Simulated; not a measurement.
Input file:

```yaml
crystal:
  periodic: [false, false, false]
  atoms:
    - {symbol: Ge, position_ang: [0.000000, 0.000000, 0.000000]}
    - {symbol: N, position_ang: [0.000000, 0.000000, 1.821500]}
basis:
  gaussian: {orbitals: 6-31G}
total_charge: -1
correlation: {method: fic_mrcisd_q_relaxed, electrons: outside_noble_gas, active_space: {window: {electrons: 8, orbitals: 4}}}
```

```sh
$ dft run in.yaml --threads 1 --pin off --events-out ev --progress --plain --max-ram 2393MiB
```

(1) Roughly how long does this take on 1 thread of Intel Xeon 6975P-C, shared host, and how much host memory?

```
385 factors; integrals over basis functions are off by at most 5.5e-4 eV
mean field evaluation 1: about -57942.5780 eV, gradient 9.5e0 eV
mean field evaluation 2: about -57942.6568 eV, gradient 9.2e0 eV
mean field evaluation 4: about -57942.9806 eV, gradient 3.8e0 eV
mean field evaluation 8: about -57943.0357 eV, gradient 3.6e-1 eV
mean field evaluation 16: about -57933.8394 eV, gradient 1.7e1 eV
mean field evaluation 32: about -57943.0362 eV, gradient 1.1e-1 eV
mean field -57943.03667949 eV, -2129.3673227703 hartree, gradient 1.5e-6 eV, S^2 0.000000; 5 other end points of the search recorded, 0 dependent functions left out; unrestricted orbitals would lower it
reference -57943.03667949 eV, -2129.3673227703 hartree; 20, 20 occupied and 18, 18 virtual orbitals, 385 factors
state -57943.03667949 eV, -2129.3673227703 hartree
contracted CI cycle   1: correlation 0.00000000 eV, 0.0000000000 hartree, residual 1.76e1 eV
contracted CI cycle   2: correlation -4.86427660 eV, -0.1787588678 hartree, residual 4.03e0 eV
contracted CI cycle   3: correlation -5.26041463 eV, -0.1933166719 hartree, residual 1.27e0 eV
contracted CI cycle   4: correlation -5.31593437 eV, -0.1953569847 hartree, residual 7.46e-1 eV
contracted CI cycle   5: correlation -5.33181765 eV, -0.1959406845 hartree, residual 4.02e-1 eV
contracted CI cycle   6: correlation -5.33647752 eV, -0.1961119318 hartree, residual 1.76e-1 eV
contracted CI cycle   7: correlation -5.33728925 eV, -0.1961417623 hartree, residual 7.87e-2 eV
contracted CI cycle   8: correlation -5.33745473 eV, -0.1961478434 hartree, residual 3.11e-2 eV
contracted CI cycle   9: correlation -5.33747917 eV, -0.1961487418 hartree, residual 1.17e-2 eV
contracted CI cycle  10: correlation -5.33748246 eV, -0.1961488626 hartree, residual 4.66e-3 eV
contracted CI cycle  11: correlation -5.33748295 eV, -0.1961488807 hartree, residual 1.72e-3 eV
contracted CI cycle  12: correlation -5.33748302 eV, -0.1961488832 hartree, residual 6.76e-4 eV
state -57943.03667949 eV, -2129.3673227703 hartree; corrected -57949.12337539 eV, -2129.5910047191 hartree
WARN: 4 active orbitals are nearly empty or full. The corrections depend on them more than the energy does, and are more stable in an active space without them
Total energy: -57949.12337539 eV, -2129.5910047191 hartree
```

The active space holds one configuration alone, so it describes no static correlation.

Natural occupations: 2.0000 2.0000 2.0000 2.0000.

## Answers

(1) 1.2 s wall and 0.1 GiB.
